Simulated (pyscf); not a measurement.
Elementary routes open to Cl–Si:–Cl [singlet] + H₂ in the gas phase (singlet surface):
A. Cl–SiH₂–Cl (H–H broken; H–Si, H–Si formed)
B. HCl + :HSi–Cl [singlet] (Cl–Si, H–H broken; Cl–H, H–Si formed)

Single points on ωB97X-D3(BJ)/def2-SVP structures (PySCF, gas phase).

Task: Rank the routes by free-energy barrier at 298 K, lowest first, for ωB97M-D3(BJ)/def2-TZVP energies (ideal gas, 1 atm, RRHO with modes under 100 cm⁻¹ raised to 100, one conformer, R ln 2 for chiral ones without a mode under 150 cm⁻¹).

Result: B (170.0 kJ/mol), A (201.2 kJ/mol)

Route B is the fastest of these, ahead of the next by 31.3 kJ/mol. The most stable products are those of A (ΔG = -104.3 kJ/mol), whose barrier is 31.3 kJ/mol higher: the kinetic and the thermodynamic product differ. At 1200 K B is still the fastest. B: On the product side the descent ends in a complex, 30.0 kJ/mol under the separated species and 28.1 kJ/mol under the saddle at ωB97X-D3(BJ)/def2-TZVP. Only these routes are compared; each barrier is that of the saddle found, and lower ones may exist.
